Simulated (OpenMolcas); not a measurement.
# A workflow on HF (SMILES F), part 2 of 2

OpenMolcas 26.06. Earlier steps stand in the parts before.

## (3) A single-point energy at FCI/pcseg-0 (run 2)

Input file step2.input:

```
&GATEWAY
  BASLIB
  $CurrDir
  COORD
  2
  angstrom
  F       -1.169981       0.433793      -0.589190
  H        0.390000      -0.144600       0.196400
  BASIS
  pcseg-0
  GROUP
  NoSym

&SEWARD

&RASSCF
  FILEORB
  $CurrDir/step1.ScfOrb
  SPIN
  1
  NACTEL
  8 0 0
  INACTIVE
  1
  RAS2
  10
  CIROOT
  3 3 1
  ORBLISTING
  Nothing
  ORBAPPEAR
  Compact
  CIONLY
```

The basis set pcseg-0 is read from a file made from the Basis Set Exchange's data (not shown).

Launch:

```sh
$ export MOLCAS_MEM=1860
$ pymolcas step2.input > step2.log
```

Output:

```text
--- Start Module: gateway ---

                                              &GATEWAY

                       available to each process: 1.9 GB of memory, 1 thread

 Basis Set     1 Label: F.PCSEG-0
 Basis set is read from library:.
 basistype.tbl is not found

 Basis Set     2 Label: H.PCSEG-0
 Basis set is read from library:.
 basistype.tbl is not found

++    Symmetry information:
      ---------------------

                    Character Table for C1

                             E
                    a        1  x, y, xy, Rz, z, xz, Ry, yz, Rx, I
--

++    Basis set information:
      ----------------------

      Basis set label: F.PCSEG-0.........

      Electronic valence basis set:
      ------------------
      Associated Effective Charge   9.000000 au
      Associated Actual Charge      9.000000 au
      Nuclear Model: Point charge

      Shell  nPrim  nBasis  Cartesian Spherical Contaminant
         s       6       3        X
         p       3       2        X

      Basis set label: H.PCSEG-0.........

      Electronic valence basis set:
      ------------------
      Associated Effective Charge   1.000000 au
      Associated Actual Charge      1.000000 au
      Nuclear Model: Point charge

      Shell  nPrim  nBasis  Cartesian Spherical Contaminant
         s       3       2        X
--

++    Molecular structure info:
      -------------------------

                    ************************************************
                    **** Cartesian Coordinates / bohr, angstrom ****
                    ************************************************

     Center  Label                x              y              z                     x              y              z
        1      F1              -2.210944       0.819750      -1.113408             -1.169981       0.433793      -0.589190
        2      H2               0.736993      -0.273254       0.371142              0.390000      -0.144600       0.196400
--

            Nuclear Potential Energy              2.58850792 au

--- Stop Module: gateway /rc=_RC_ALL_IS_WELL_ ---

--- Start Module: seward ---

                                              &SEWARD

                       available to each process: 1.9 GB of memory, 1 thread

               SEWARD will generate:
                  Multipole Moment integrals up to order  2
                  Kinetic Energy integrals
                  Nuclear Attraction integrals (point charge)
                  One-Electron Hamiltonian integrals
                  Velocity integrals
                  Orbital angular momentum around ( -2.0624   0.7647  -1.0386 )
                  Velocity quadrupole around ( -2.0624   0.7647  -1.0386 )
                  Two-Electron Repulsion integrals

                   Integrals are discarded if absolute value <: 1.00E-14
                   Integral cutoff threshold is set to       <: 1.00E-16

            Nuclear Potential Energy              2.58850792 au

      Basis set specifications :
      Symmetry species         a
      Basis functions           11

--- Stop Module: seward /rc=_RC_ALL_IS_WELL_ ---

--- Start Module: rasscf ---

                                              &RASSCF

                       available to each process: 1.9 GB of memory, 1 thread

      Header of the ONEINT file:
      --------------------------

      OrdInt status: non-squared

      Cartesian coordinates in angstrom:
      -----------------------------------------------------
      No.  Label        X            Y            Z
      -----------------------------------------------------
       1   F1        -1.16998100   0.43379300  -0.58919000
       2   H2         0.39000000  -0.14460000   0.19640000
      -----------------------------------------------------
      Nuclear repulsion energy =    2.58850792

++    Wave function specifications:
      -----------------------------

      Number of closed shell electrons           2
      Number of electrons in active shells       8
      Max number of holes in RAS1 space          0
      Max nr of electrons in RAS3 space          0
      Number of inactive orbitals                1
      Number of active orbitals                 10
      Number of secondary orbitals               0
      Spin quantum number                      0.0
      State symmetry                             1
--

++    Orbital specifications:
      -----------------------

      Symmetry species                           1
                                                 a
      Frozen orbitals                            0
      Inactive orbitals                          1
      Active orbitals                           10
      RAS1 orbitals                              0
      RAS2 orbitals                             10
      RAS3 orbitals                              0
      Secondary orbitals                         0
      Deleted orbitals                           0
      Number of basis functions                 11
--

++    CI expansion specifications:
      ----------------------------

      Number of CSFs                         13860
      Number of spin combinations            22155
      Number of determinants                 44100
      Number of root(s) required                 3
      Root chosen for geometry opt.              3
      CI roots used                              1     2     3
      weights                                0.333 0.333 0.333
      highest root included in the CI            3
      max. size of the explicit Hamiltonian    200
--

++    Optimization specifications:
      ----------------------------

      RASSCF algorithm: Conventional
      Maximum number of macro iterations       200
      Maximum number of SX iterations          100
      Threshold for RASSCF energy            1.000E-08
      Threshold for max MO rotation          1.000E-01
      Threshold for max BLB element          1.000E-04
      Level shift parameter                  5.000E-01
      Make Quasi-Newton update
--

      The MO-coefficients are taken from the file:
      step1.ScfOrb
      Title: SCF orbitals

      Total molecular charge    0.00

      ************************************************************************************************************************
      *                                            Wave function control section                                             *
      ************************************************************************************************************************

                                         CASCI only, no orbital optimization will be done.
                                         -------------------------------------------------

          iter iter root      energy       change     param      element    value   shift minimum  type update hh:mm:ss
 Nr of preliminary CI iterations:  10
        1   1    0    0   -99.67093575    0.00E+00   0.00E+00    1  11 1  1.48E-02*  0.00   0.00    SX    NO    0:00:00

      ************************************************************************************************************************
                                                      Wave function printout:
                       occupation of active orbitals, and spin coupling of open shells (u,d: Spin up or down)
      ************************************************************************************************************************

      Note: transformation to natural orbitals
      has been made, which may change the order of the CSFs.

      printout of CI-coefficients larger than  0.05 for root  1
      energy=     -99.703934
      conf/sym  1111111111     Coeff  Weight
             1  2222000000   0.89374 0.79877
             2  222ud00000   0.15124 0.02287
             6  2220200000  -0.38756 0.15020

      printout of CI-coefficients larger than  0.05 for root  2
      energy=     -99.654437
      conf/sym  1111111111     Coeff  Weight
             3  22u2d00000   0.75911 0.57625
             4  2u22d00000  -0.42141 0.17759
             7  22ud200000  -0.40557 0.16449
             8  2u2d200000   0.22515 0.05069

      printout of CI-coefficients larger than  0.05 for root  3
      energy=     -99.654437
      conf/sym  1111111111     Coeff  Weight
             3  22u2d00000  -0.42141 0.17759
             4  2u22d00000  -0.75911 0.57625
             7  22ud200000   0.22515 0.05069
             8  2u2d200000   0.40557 0.16449

      Natural orbitals and occupation numbers for root  1
      sym 1:   1.991668   1.987935   1.987935   1.662083   0.334603   0.000093   0.008511   0.011394   0.011394   0.004384

      Natural orbitals and occupation numbers for root  2
      sym 1:   1.992453   1.988662   0.995810   1.988461   1.000325   0.000295   0.007916   0.004711   0.010881   0.010486

      Natural orbitals and occupation numbers for root  3
      sym 1:   1.992453   0.995810   1.988662   1.988461   1.000325   0.000295   0.007916   0.010881   0.004711   0.010486

      ************************************************************************************************************************
      *                                                    Final results                                                     *
      ************************************************************************************************************************

++    Final optimization conditions:
      ------------------------------

      Average CI energy                             -99.67093575
      RASSCF energy for state  3                    -99.65443663
      Super-CI energy                                 0.00000000
      RASSCF energy change                            0.00000000
      Max change in MO coefficients               0.000E+00
      Max non-diagonal density matrix element     0.000E+00
      Maximum BLB matrix element                  1.483E-02
      (orbital pair   1,  11 in symmetry   1)
      Norm of electronic gradient            2.025E-02
--

      Final state energy(ies):
      ------------------------

::    RASSCF root number  1 Total energy:    -99.70393399
::    RASSCF root number  2 Total energy:    -99.65443663
::    RASSCF root number  3 Total energy:    -99.65443663
      Von Neumann Entropy (Root   1) =  0.81530

      Mulliken population analysis for root number:  1
      -----------------------------------------------

++    Molecular charges:
      ------------------

      Mulliken charges per centre
      ---------------------------

                F1      H2
      Total    9.0947  0.9053

      N-E     -0.0947  0.0947

      Total electronic charge=   10.000000

      Total            charge=   -0.000000
--

      Expectation values of various properties for root number:  1
      -----------------------------------------------------------

++    Molecular properties:
      ---------------------

      Charge (e):
                      =   -0.0000
      Dipole Moment (debye):
      Origin of the operator (angstrom)=   -1.0914    0.4047   -0.5496
                   X=  8.4620E-01               Y= -3.1375E-01               Z=  4.2614E-01           Total=  9.9804E-01
      Quadrupole Moment (debye*angstrom):
      Origin of the operator (angstrom)=   -1.0914    0.4047   -0.5496
                  XX= -4.1895E+00              XY= -6.8493E-01              XZ=  9.3029E-01              YY= -5.7828E+00
                  YZ= -3.4492E-01              ZZ= -5.5683E+00
      In traceless form (debye*angstrom)
                  XX=  1.4861E+00              XY= -1.0274E+00              XZ=  1.3954E+00              YY= -9.0395E-01
                  YZ= -5.1738E-01              ZZ= -5.8215E-01
--

      Von Neumann Entropy (Root   2) =  1.15741

      Mulliken population analysis for root number:  2
      -----------------------------------------------

++    Molecular charges:
      ------------------

      Mulliken charges per centre
      ---------------------------

                F1      H2
      Total    8.9802  1.0198

      N-E      0.0198 -0.0198

      Total electronic charge=   10.000000

      Total            charge=   -0.000000
--

      Expectation values of various properties for root number:  2
      -----------------------------------------------------------

++    Molecular properties:
      ---------------------

      Charge (e):
                      =   -0.0000
      Dipole Moment (debye):
      Origin of the operator (angstrom)=   -1.0914    0.4047   -0.5496
                   X= -2.5626E-01               Y=  9.5012E-02               Z= -1.2905E-01           Total=  3.0224E-01
      Quadrupole Moment (debye*angstrom):
      Origin of the operator (angstrom)=   -1.0914    0.4047   -0.5496
                  XX= -6.6313E+00              XY=  3.0096E-01              XZ= -2.1450E-01              YY= -5.5248E+00
                  YZ=  3.7875E-01              ZZ= -6.1461E+00
      In traceless form (debye*angstrom)
                  XX= -7.9588E-01              XY=  4.5144E-01              XZ= -3.2176E-01              YY=  8.6395E-01
                  YZ=  5.6813E-01              ZZ= -6.8074E-02
--

      Von Neumann Entropy (Root   3) =  1.15741

      Mulliken population analysis for root number:  3
      -----------------------------------------------

++    Molecular charges:
      ------------------

      Mulliken charges per centre
      ---------------------------

                F1      H2
      Total    8.9802  1.0198

      N-E      0.0198 -0.0198

      Total electronic charge=   10.000000

      Total            charge=   -0.000000
--

      Expectation values of various properties for root number:  3
      -----------------------------------------------------------

++    Molecular properties:
      ---------------------

      Charge (e):
                      =   -0.0000
      Dipole Moment (debye):
      Origin of the operator (angstrom)=   -1.0914    0.4047   -0.5496
                   X= -2.5626E-01               Y=  9.5012E-02               Z= -1.2905E-01           Total=  3.0224E-01
      Quadrupole Moment (debye*angstrom):
      Origin of the operator (angstrom)=   -1.0914    0.4047   -0.5496
                  XX= -6.4378E+00              XY=  2.9890E-01              XZ= -6.0024E-01              YY= -6.1489E+00
                  YZ= -7.6673E-02              ZZ= -5.7155E+00
      In traceless form (debye*angstrom)
                  XX= -5.0565E-01              XY=  4.4834E-01              XZ= -9.0036E-01              YY= -7.2273E-02
                  YZ= -1.1501E-01              ZZ=  5.7792E-01
--

      Average orbitals are written to the RASORB file
      Natural orbitals for root   1 are written to the RASORB.1 file
      Natural orbitals for root   2 are written to the RASORB.2 file
      Natural orbitals for root   3 are written to the RASORB.3 file
      Spin density orbitals for root   1 are written to the SPDORB.1 file
      Spin density orbitals for root   2 are written to the SPDORB.2 file
      Spin density orbitals for root   3 are written to the SPDORB.3 file

--- Stop Module: rasscf /rc=_RC_ALL_IS_WELL_ ---
           step2.SpdOrb.1 step2.SpdOrb.2 step2.SpdOrb.3 xmldump
--- Module rasscf spent 1 second ---

.##################.
.# Happy landing! #.
.##################.

    Timing: Wall=2.33 User=1.93 System=0.39
```

It took 2.5 s on 1 thread of Arm Neoverse V1, shared host; peak memory 0.37 GiB.

The roots found:

| excited state | energy (eV) |
| --- | --- |
| 1 | 1.347 |
| 2 | 1.347 |

## (4) Results

This closing draws on all 2 parts.

| quantity | value |
| --- | --- |
| run 1, HF/pcseg-0: total energy | -99.49891 Eh |
| run 1, HF/pcseg-0: dipole moment | 3.02 D |
| run 1, HF/pcseg-0: HOMO energy | -13.41 eV |
| run 1, HF/pcseg-0: LUMO energy | -1.43 eV |
| run 1, HF/pcseg-0: HOMO–LUMO gap | 11.99 eV |
| run 2, FCI/pcseg-0: total energy | -99.70393 Eh |
| run 2, FCI/pcseg-0: dipole moment (CI density) | 1.00 D |
| run 2, FCI/pcseg-0: lowest excitation energy within this active space | 1.35 eV |
